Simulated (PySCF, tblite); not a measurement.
## Complex of bromine and methylamine

A gas-phase complex of bromine and methylamine; neutral, singlet. The structure comes from a short search (6 tight-binding starts) and was relaxed by PBE0-D3(BJ)/def2-SVPD; another way of binding may lie lower. Frequencies by PBE0-D3(BJ)/def2-SVPD show no clear imaginary mode.

```csv
part,name,SMILES,atoms,charge,multiplicity
1,bromine,BrBr,1–2,0,1
2,methylamine,CN,3–9,0,1
```

Coordinates in Å:
```
Br1     1.002    0.260    0.194
Br2    -1.243   -0.590    0.377
C3      3.312    2.157   -1.036
N4      3.234    1.132   -0.010
H5      3.009    1.726   -1.998
H6      4.321    2.587   -1.140
H7      2.606    2.961   -0.794
H8      3.462    1.477    0.917
H9      3.818    0.325   -0.208
```

Contacts between parts, classed by geometry: Br1···N4 2.405 Å (short halogen bond, 179°).

Interaction energies are complex less parts, with the parts frozen as they stand in it; counterpoise-corrected, in kcal/mol (PySCF).

**Question.** How strongly do the parts interact, level by level?

**Answer.** 
```
                  level  interaction  superposition error removed
wB97M-D3(BJ)/def2-TZVPD        -9.97                        -0.47
 PBE0-D3(BJ)/def2-TZVPD       -14.96                        -0.51
      RI-MP2/def2-TZVPD       -11.76                        -2.30
```

**Question.** What holds them together? Decompose the wB97M-D3(BJ)/def2-TZVPD energy: frozen parts, their antisymmetrised product, then relaxation.

**Answer.** electrostatic -37.7, Pauli repulsion +54.7, orbital relaxation -25.6, dispersion correction -1.8 kcal/mol, which sum to the value before the counterpoise correction; the Pauli term holds the exchange-correlation of the frozen density too. Of the attraction, 58 % is electrostatic, 39 % is orbital relaxation, 3 % is dispersion correction.

The parts were also relaxed and run alone, at the levels used for the complex: shieldings by PBE0/pcSseg-2; core levels by delta-SCF with SCAN, pcX-2 on the ionised atom and pcseg-1 elsewhere, spin-free X2C.

**Question.** How do these values change when the complex forms?

**Answer.** 
```
              property   alone  in the complex  change
      Br2–Br1 bond (Å)   2.301           2.407  +0.106
shielding of Br1 (ppm)  1826.1          1802.5   -23.6
 shielding of N4 (ppm)   244.5           206.1   -38.5
shielding of Br2 (ppm)  1826.1          1931.3  +105.2
 C3 1s core level (eV)  291.56          292.43   +0.87
 N4 1s core level (eV)  405.10          406.23   +1.14
```

**Question.** What are the binding energy from relaxed parts (wB97M-D3(BJ)/def2-TZVPD), and ΔH and ΔG of association at 298.15 K and 1 atm?

**Answer.** -7.28 kcal/mol, -5.63 with zero-point energy; ΔH -5.8 and ΔG +3.5 kcal/mol, from harmonic vibrations by PBE0-D3(BJ)/def2-SVPD with low modes damped.

Shieldings and excitations lack spin-orbit coupling, which matters at and next to atoms heavier than Zn.

Cost: 13 timed runs behind this (inputs of 9 atoms) took 10 s to 12 min of wall time each (median 30 s), on one thread of Arm Neoverse V2 or Intel Xeon 6975P-C. The hosts were shared with other jobs.
